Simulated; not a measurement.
# C5H6O: the cost of one run

All numbers are computed with the Python package of the program. Level of theory: PBE/def2-SVP.

## Step 1: The system

Bond lengths: C1–C2 1.481 Å, C2–C3 1.423 Å, C3–C4 1.375 Å, C4–O5 1.357 Å, C2–C6 1.380 Å, O5–C6 1.357 Å, C1–H7 1.095 Å, C1–H8 1.095 Å, C1–H9 1.095 Å, C3–H10 1.081 Å, C4–H11 1.081 Å, C6–H12 1.081 Å. Angles (14 of 19 angles, heavy atoms first): C1–C2–C3 127.5°, C1–C2–C6 127.1°, C3–C2–C6 105.4°, C2–C3–C4 106.5°, C3–C4–O5 110.4°, C4–O5–C6 106.8°, C2–C6–O5 110.9°, C2–C1–H7 110.9°, C2–C1–H8 110.3°, C2–C1–H9 111.1°, C2–C3–H10 127.6°, C4–C3–H10 125.9°, C3–C4–H11 134.0°, O5–C4–H11 115.6°.

No structure file is read: the coordinates are typed or built in the script.

## Step 2: The code

Input file c5h6o.py:

```python
"""Vibrations and zero-point energy of C5H6O."""

import argparse
import itertools

import dft as az
from ase import Atoms
from ase.data import atomic_numbers, covalent_radii
from ase.thermochemistry import IdealGasThermo
import numpy as np

parser = argparse.ArgumentParser(description="Vibrations and zero-point energy of C5H6O.")
parser.add_argument("--basis", required=True, help="Gaussian basis set")
parser.add_argument("--xc", required=True, help="exchange-correlation functional")
args = parser.parse_args()

GEOMETRY = """
C    -1.75330   -0.10110   -0.02060
C    -0.28080    0.05690    0.00060
C     0.70140   -0.97240   -0.00400
C     1.92490   -0.34540    0.01750
O     1.76560    1.00180    0.03320
C     0.42960    1.23990    0.02170
H    -2.23380    0.63400    0.63310
H    -2.13570    0.03830   -1.03670
H    -2.04690   -1.09860    0.32200
H     0.53700   -2.04080   -0.02090
H     2.94750   -0.69560    0.02340
H     0.14440    2.28290    0.03070
"""

geometry = az.Crystal.molecule()
for line in GEOMETRY.strip().splitlines():
    symbol, *xyz = line.split()
    geometry = geometry.atom(symbol, [float(v) for v in xyz])

calc = (
    geometry.calculation()
    .basis(gaussian=args.basis)  # atom-centred Gaussian functions
    .functional(args.xc)
)
symbols = [site.symbol for site in geometry.cartesian_sites]
start = np.array([site.position_ang for site in geometry.cartesian_sites], dtype=float)
rep = calc.relax(force_tolerance=0.003).run().report
end = np.array(rep["positions_ang"])

# pairs closer than 1.2 times the sum of covalent radii, before or after
radius = [covalent_radii[atomic_numbers[s]] for s in symbols]
span = lambda where, i, j: np.linalg.norm(where[i] - where[j])
bonded = [(i, j) for i, j in itertools.combinations(range(len(symbols)), 2) if min(span(start, i, j), span(end, i, j)) < 1.2 * (radius[i] + radius[j])]
print("pair        before    after (A)")
for i, j in bonded:
    print(f"{symbols[i]}{i}-{symbols[j]}{j}".ljust(10), f"{span(start, i, j):8.4f} {span(end, i, j):8.4f}")

# same settings at the minimum
minimum = az.Crystal.molecule()
for symbol, place in zip(symbols, end):
    minimum = minimum.atom(symbol, place.tolist())
vibrating = (
    minimum.calculation()
    .basis(gaussian=args.basis)
    .functional(args.xc)
    .phonons(temperatures=(200, 600, 100))
)
vib = vibrating.run().report["vibrations"]
sums = vib["harmonic_sums"]
modes = [m["omega_inv_cm"] for m in sums["modes_at_gamma"] if m["rigid_motion"] == "no"]
print("frequencies (1/cm):", " ".join(f"{w:.0f}" for w in modes))
print("imaginary modes:", sum(w < 0 for w in modes), " zero-point energy:", round(sums["zero_point_energy_ev"], 4), "eV")
# rigid rotor and ideal gas, symmetry number taken as one
gas = IdealGasThermo(vib_energies=[w / 8065.544 for w in modes if w > 0], geometry="linear" if len(modes) == 3 * len(symbols) - 5 else "nonlinear",
                     atoms=Atoms(symbols, positions=end), symmetrynumber=1, spin=0.0)
print(f"H(298 K) - E = {gas.get_enthalpy(298.15, verbose=False):.4f} eV")
print(f"S(298 K, 1 bar) = {96485.33 * gas.get_entropy(298.15, 1e5, verbose=False):.1f} J/(mol K) with symmetry number 1")
```

## Step 3: The calls as engine input

The package turns the script's settings into the engine's input (first run):

```yaml
crystal:
  periodic: [false, false, false]
  atoms:
    - { symbol: C, position_ang: [-1.7533, -0.1011, -0.0206] }
    - { symbol: C, position_ang: [-0.2808, 0.0569, 0.0006] }
    - { symbol: C, position_ang: [0.7014, -0.9724, -0.004] }
    - { symbol: C, position_ang: [1.9249, -0.3454, 0.0175] }
    - { symbol: O, position_ang: [1.7656, 1.0018, 0.0332] }
    - { symbol: C, position_ang: [0.4296, 1.2399, 0.0217] }
    - { symbol: H, position_ang: [-2.2338, 0.634, 0.6331] }
    - { symbol: H, position_ang: [-2.1357, 0.0383, -1.0367] }
    - { symbol: H, position_ang: [-2.0469, -1.0986, 0.322] }
    - { symbol: H, position_ang: [0.537, -2.0408, -0.0209] }
    - { symbol: H, position_ang: [2.9475, -0.6956, 0.0234] }
    - { symbol: H, position_ang: [0.1444, 2.2829, 0.0307] }
basis:
  gaussian:
    orbitals: def2-SVP
hamiltonian:
  xc: pbe
relax:
  f_tol: 0.003
```

## Step 4: Launch

The run is started by

```
> python c5h6o.py --basis def2-SVP --xc PBE
```

What time and memory should one allow on 1 thread of Arm Neoverse V1, shared host?

About 4.6 min, with a peak of 0.27 GiB.
